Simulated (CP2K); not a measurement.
# [CF3]− (SMILES F[C-](F)F): AM1

Aim: the energy change on altering one bond length of [CF3]− at AM1, from 2 runs. 

The results are computed with CP2K 2026.2.

**1. The molecule**

[CF3]−: 4 atoms, total charge -1, spin state singlet. SMILES: `F[C-](F)F`. The shape is that of a PBE0-D4/def2-TZVPD optimisation.

Bond lengths: F1–C2 1.420 Å, C2–F3 1.420 Å, C2–F4 1.420 Å. Angles: F1–C2–F3 100.0°, F1–C2–F4 100.0°, F3–C2–F4 100.0°.

**2. A single-point energy at AM1**

Contents of calc.inp:

```
&FORCE_EVAL
   METHOD QUICKSTEP
   &DFT
      CHARGE -1
      MULTIPLICITY 1
      &QS
         METHOD AM1
         EPS_DEFAULT 1.0E-10
         &SE
            &COULOMB
               CUTOFF [angstrom] 50
               RC_RANGE [angstrom] 0
            &END COULOMB
            &EXCHANGE
               CUTOFF [angstrom] 50
               RC_RANGE [angstrom] 0
            &END EXCHANGE
         &END SE
      &END QS
      &POISSON
         PERIODIC NONE
         POISSON_SOLVER ANALYTIC
      &END POISSON
      # SCF settings
      &SCF
         SCF_GUESS ATOMIC
         EPS_SCF 1.0E-07
         MAX_SCF 100
         ADDED_MOS 2
         &DIAGONALIZATION
            ALGORITHM STANDARD
         &END DIAGONALIZATION
         &MIXING
            METHOD DIRECT_P_MIXING
            ALPHA 0.4
         &END MIXING
      &END SCF
      # extra output
      &PRINT
         &MOMENTS
            PERIODIC F
            REFERENCE COM
            MAX_MOMENT 1
         &END MOMENTS
         &MO ON
            ENERGIES T
            OCCUPATION_NUMBERS T
            NDIGITS 6
            &EACH
               QS_SCF 0
            &END EACH
            ADD_LAST NUMERIC
         &END MO
         &HIRSHFELD OFF
         &END HIRSHFELD
      &END PRINT
   &END DFT
   &SUBSYS
      &CELL
         ABC [angstrom] 13.9 14.1 12.8
         PERIODIC NONE
      &END CELL
      &COORD
         UNIT bohr
         F     -2.3094343     0.0733214     0.6272001
         C     -0.1260447    -0.1899175    -0.9099031
         F      1.2664944    -1.9547327     0.5550126
         F      1.1691736     2.0713288    -0.2724985
      &END COORD
      &TOPOLOGY
         &CENTER_COORDINATES
         &END CENTER_COORDINATES
      &END TOPOLOGY
   &END SUBSYS
&END FORCE_EVAL

&GLOBAL
   PROJECT calc
   RUN_TYPE ENERGY
   PRINT_LEVEL MEDIUM
&END GLOBAL
```

The run is started by

```sh
OMP_NUM_THREADS=1 cp2k.psmp -i calc.inp > calc.out 2>&1
```

The program printed:

```text
CP2K| version string:                                       CP2K version 2026.2
[...]
 GLOBAL| Method name                                                        CP2K
[...]
 GLOBAL| Run type                                                         ENERGY
[...]
                             - Atoms:                                          4
[...]
                             - Spherical basis functions:                     16
[...]
 Number of electrons:                                                         26
[...]
     1 P_Mix/Diag. 0.40E+00    0.0     0.68121980       -55.0717206638 -5.51E+01
[...]
    17 DIIS/Diag.  0.44E-07    0.0     0.00000005       -58.2548073826 -2.13E-14
  *** SCF run converged in    17 steps ***
  Core-core repulsion energy [eV]:                           1622.05841758601582
  Core Hamiltonian energy [eV]:                             -2714.85527458915340
  Two-electron integral energy [eV]:                         -984.79413634763853
  Electronic energy [eV]:                                   -3207.25234276297260
  Total energy [eV]:                                        -1585.19392517695701
  Atomic reference energy [eV]:                              1577.55547777888205
  Heat of formation [kcal/mol]:                              -176.14679554082861
[...]
 SE_DIPOLE| Moment [Debye]         -0.16555243      -0.24982383      -1.19178633
 SE_DIPOLE| Derivative [a.u.]       0.00000000       0.00000000       0.00000000
 ENERGY| Total FORCE_EVAL ( QS ) energy [hartree]            -58.254807382573496
[...]
```

It took 1.6 s on 1 thread of AMD EPYC, shared host; peak memory 0.21 GiB.

**3. The distorted shape**

Contents of mol.inp:

```
&GLOBAL
  PROJECT_NAME mol
  RUN_TYPE ENERGY
  PRINT_LEVEL MEDIUM
&END GLOBAL

&FORCE_EVAL
  METHOD Quickstep
  &DFT
    CHARGE -1
    ! Quickstep
    &QS
      METHOD AM1
      EPS_DEFAULT 1.0E-10
      &SE
        &COULOMB
          CUTOFF [angstrom] 50
          RC_RANGE [angstrom] 0
        &END COULOMB
        &EXCHANGE
          CUTOFF [angstrom] 50
          RC_RANGE [angstrom] 0
        &END EXCHANGE
      &END SE
    &END QS
    ! isolated system
    &POISSON
      PERIODIC NONE
      POISSON_SOLVER ANALYTIC
    &END POISSON
    ! self-consistent field
    &SCF
      SCF_GUESS ATOMIC
      EPS_SCF 1.0E-07
      MAX_SCF 100
      ADDED_MOS 2
      &DIAGONALIZATION
        ALGORITHM STANDARD
      &END DIAGONALIZATION
      &MIXING
        METHOD DIRECT_P_MIXING
        ALPHA 0.4
      &END MIXING
    &END SCF
    ! extra output
    &PRINT
      &MOMENTS
        PERIODIC F
        REFERENCE COM
        MAX_MOMENT 1
      &END MOMENTS
      &MO ON
        ENERGIES T
        OCCUPATION_NUMBERS T
        NDIGITS 6
        &EACH
          QS_SCF 0
        &END EACH
        ADD_LAST NUMERIC
      &END MO
      &HIRSHFELD OFF
      &END HIRSHFELD
    &END PRINT
  &END DFT
  ! atoms, cell and kinds
  &SUBSYS
    &CELL
      ABC 14 14.3 12.9
      PERIODIC NONE
    &END CELL
    &COORD
      UNIT bohr
      F     -2.5183265     0.3380569     0.4074514
      C     -0.3349369     0.0748180    -1.1296518
      F      1.2664944    -1.9547327     0.5550126
      F      0.9602813     2.3360643    -0.4922472
    &END COORD
    &TOPOLOGY
      &CENTER_COORDINATES
      &END CENTER_COORDINATES
    &END TOPOLOGY
  &END SUBSYS
&END FORCE_EVAL
```

The run is started by

```sh
OMP_NUM_THREADS=1 cp2k.psmp mol.inp > mol.out
```

The program printed:

```text
CP2K| version string:                                       CP2K version 2026.2
[...]
 GLOBAL| Method name                                                        CP2K
[...]
 GLOBAL| Run type                                                         ENERGY
[...]
                             - Atoms:                                          4
[...]
                             - Spherical basis functions:                     16
[...]
 Number of electrons:                                                         26
[...]
     1 P_Mix/Diag. 0.40E+00    0.0     0.72943705       -55.1933157463 -5.52E+01
[...]
    18 DIIS/Diag.  0.32E-07    0.0     0.00000006       -58.2146369673  2.84E-14
  *** SCF run converged in    18 steps ***
  Core-core repulsion energy [eV]:                           1559.15052801161960
  Core Hamiltonian energy [eV]:                             -2714.92742753041239
  Two-electron integral energy [eV]:                         -856.64786613780973
  Electronic energy [eV]:                                   -3143.25136059931674
  Total energy [eV]:                                        -1584.10083258769737
  Atomic reference energy [eV]:                              1577.55547777888205
  Heat of formation [kcal/mol]:                              -150.93947960434414
[...]
 SE_DIPOLE| Moment [Debye]          0.37805357      -1.00939133      -0.77678035
 SE_DIPOLE| Derivative [a.u.]       0.00000000       0.00000000       0.00000000
 ENERGY| Total FORCE_EVAL ( QS ) energy [hartree]            -58.214636967315613
[...]
```

Run time: 1.6 s. Hardware: 1 thread of AMD EPYC, shared host; peak memory 0.21 GiB.

**4. Results**

At AM1:

```
                                                         quantity            value
                                        first shape: total energy     -58.25481 Eh
                                         first shape: HOMO energy         -2.98 eV
                                         first shape: LUMO energy         11.11 eV
                                       first shape: HOMO–LUMO gap         14.10 eV
                                   first shape: heat of formation  -176.1 kcal/mol
                                    distorted shape: total energy     -58.21464 Eh
                                     distorted shape: HOMO energy         -3.49 eV
                                     distorted shape: LUMO energy          9.45 eV
                                   distorted shape: HOMO–LUMO gap         12.93 eV
                               distorted shape: heat of formation  -150.9 kcal/mol
energy change with the C2–F3 bond stretched from 1.420 to 1.633 Å         1.093 eV
```

With the C2–F3 bond stretched from 1.420 to 1.633 Å the energy rises by 1.09 eV (25 kcal/mol). The first shape isn't relaxed at this level, so the change isn't measured from a minimum.
